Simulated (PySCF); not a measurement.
**One shape, several levels: doublet C2H4O−**

Aim: a comparison of 6 runs (UB3LYP/6-31G*, U-r2SCAN/def2-SVPD, U-wB97M-V/def2-SVPD, U-wB97X/def2-SVPD, UB3LYP/def2-SVPD, UM06-2X/def2-SVPD) of doublet C2H4O−. Input form: a Python script.

The calculation is run with PySCF 2.14.0.

1 further run of the same task is left out (set aside as unsound or not needed).

## Step 1: The system as given

C2H4O−: 7 atoms, total charge -1, spin state doublet. As SMILES of the parent species, `CC=O`. Geometry: relaxed at PBE0-D4/def2-TZVP. That shape belongs to the parent species and isn't relaxed for this state.

Bond lengths: C1–C2 1.494 Å, C2–O3 1.200 Å, C1–H4 1.095 Å, C1–H5 1.089 Å, C1–H6 1.095 Å, C2–H7 1.113 Å. Angles: C1–C2–O3 124.8°, C1–C2–H7 115.0°, O3–C2–H7 120.2°, C2–C1–H4 109.4°, C2–C1–H5 110.9°, C2–C1–H6 109.4°, H4–C1–H5 110.2°, H4–C1–H6 106.5°, H5–C1–H6 110.2°.

## Step 2: A single-point energy at UB3LYP/6-31G(d) (spherical functions) (run 1)

run.py

```python
from pyscf import gto, dft

molecule = gto.M(
    atom=[
    ('C', (-0.499870, 0.318980, -0.256180)),
    ('C', (0.667960, -0.423170, 0.307880)),
    ('O', (1.559240, -0.892950, -0.343730)),
    ('H', (-1.426940, -0.181110, 0.041630)),
    ('H', (-0.436060, 0.378160, -1.341720)),
    ('H', (-0.535360, 1.324010, 0.176110)),
    ('H', (0.671030, -0.523920, 1.416030)),
],
    verbose=4,
    charge=-1,
    max_memory=1860,
    basis='6-31g*',
    spin=1,
)

mf = dft.UKS(molecule)
mf.xc = 'b3lyp'
mf.conv_tol = 1e-10
mf.grids.level = 5
mf.kernel()
if not mf.converged:
    mf = mf.newton().run(mf.mo_coeff, mf.mo_occ)

e_final = mf.e_tot
print('E(%s) = %.9f' % ('B3LYP', e_final))
```

The run is started by

```bash
$ OMP_NUM_THREADS=1 python run.py
```

Output:

```text
PySCF version 2.14.0

[... 56 lines left out ...]
WARN: HOMO -0.100615452503349 >= LUMO -0.100615452503348
[... 50 lines left out ...]
converged SCF energy = -153.735767983401  <S^2> = 0.75307078  2S+1 = 2.0030684
E(B3LYP) = -153.735767983
```

It took 14 s on 1 thread of Arm Neoverse V1, shared host; peak memory 0.3 GiB.

## Step 3: A single-point energy at U-r2SCAN/def2-SVPD (run 2)

input.py

```python
from pyscf import gto, dft

mol = gto.M(
    atom='''
C       -0.499870       0.318980      -0.256180
C        0.667960      -0.423170       0.307880
O        1.559240      -0.892950      -0.343730
H       -1.426940      -0.181110       0.041630
H       -0.436060       0.378160      -1.341720
H       -0.535360       1.324010       0.176110
H        0.671030      -0.523920       1.416030
''',
    charge=-1,
    basis='def2-svpd',
    max_memory=1860,
    verbose=3,
    spin=1,
)

mf = dft.UKS(mol, xc='r2scan')
mf.conv_tol = 1e-10
mf.grids.level = 5
mf.kernel()
if not mf.converged:
    mf = mf.newton().run(mf.mo_coeff, mf.mo_occ)

e_final = mf.e_tot
print('E = %.10f Eh' % e_final)
```

The run is started by

```bash
$ OMP_NUM_THREADS=1 python input.py
```

Output:

```text
converged SCF energy = -153.578002819801  <S^2> = 0.75623408  2S+1 = 2.0062244
E = -153.5780028198 Eh
```

It took 99 s on 1 thread of Arm Neoverse V1, shared host; peak memory 0.54 GiB.

Runs 3 to 5 aren't shown in full; the table further down has their settings and results.

## Step 4: A single-point energy at UM06-2X/def2-SVPD (run 6)

run.py

```python
from pyscf import gto, dft

system = gto.Mole()
system.atom = [
    ('C', (-0.499870, 0.318980, -0.256180)),
    ('C', (0.667960, -0.423170, 0.307880)),
    ('O', (1.559240, -0.892950, -0.343730)),
    ('H', (-1.426940, -0.181110, 0.041630)),
    ('H', (-0.436060, 0.378160, -1.341720)),
    ('H', (-0.535360, 1.324010, 0.176110)),
    ('H', (0.671030, -0.523920, 1.416030)),
]
system.charge = -1
system.max_memory = 1860
system.spin = 1
system.verbose = 3
system.basis = 'def2-svpd'
system.build()

myscf = dft.UKS(system, xc='m06-2x')
myscf.grids.level = 5
myscf.conv_tol = 1e-10
myscf.kernel()
if not myscf.converged:
    myscf = myscf.newton().run(myscf.mo_coeff, myscf.mo_occ)

energy = myscf.e_tot
print('E(%s) = %.9f' % ('M06-2X', energy))
```

The run is started by

```bash
$ OMP_NUM_THREADS=1 python run.py
```

Output:

```text
WARN: HOMO -0.0735523944181953 >= LUMO -0.0735523944181966

WARN: HOMO 0.209456639056905 >= LUMO 0.200469755471601

converged SCF energy = -153.587315785071  <S^2> = 0.75492638  2S+1 = 2.0049203
E(M06-2X) = -153.587315785
```

It took 84 s on 1 thread of Arm Neoverse V1, shared host; peak memory 0.54 GiB.

## Step 5: The series

```
run                                level  nlc grid  energy (Eh)  HOMO energy (eV)  LUMO energy (eV)   ⟨S²⟩  wall time
  1  UB3LYP/6-31G* (spherical functions)         –  -153.735768              5.44              8.57  0.753       14 s
  2                   U-r2SCAN/def2-SVPD         –  -153.578003              4.74              5.21  0.756       99 s
  3                  U-wB97M-V/def2-SVPD         1  -153.593633              1.79              6.25  0.753    2.2 min
  4                    U-wB97X/def2-SVPD         –  -153.624021              1.62              6.98  0.755       42 s
  5                     UB3LYP/def2-SVPD         –  -153.674355              4.02              4.97  0.754       39 s
  6                    UM06-2X/def2-SVPD         –  -153.587316              2.83              5.49  0.755       84 s
```

## Step 6: Summary of results

| quantity | value |
| --- | --- |
| run 6: total energy | -153.58732 Eh |
| run 6: HOMO energy (highest over α and β) | 2.83 eV |
| run 6: LUMO energy (lowest over α and β) | 5.49 eV |
| run 6: ⟨S²⟩ | 0.755 |

**Reading.** Totals of different functionals can't be ranked against each other. In runs 1, 2, 3, 4, 5, 6 the HOMO lies above zero, so the outermost electron may be held by the basis alone. All runs together took 6.8 min, the longest 2.2 min.
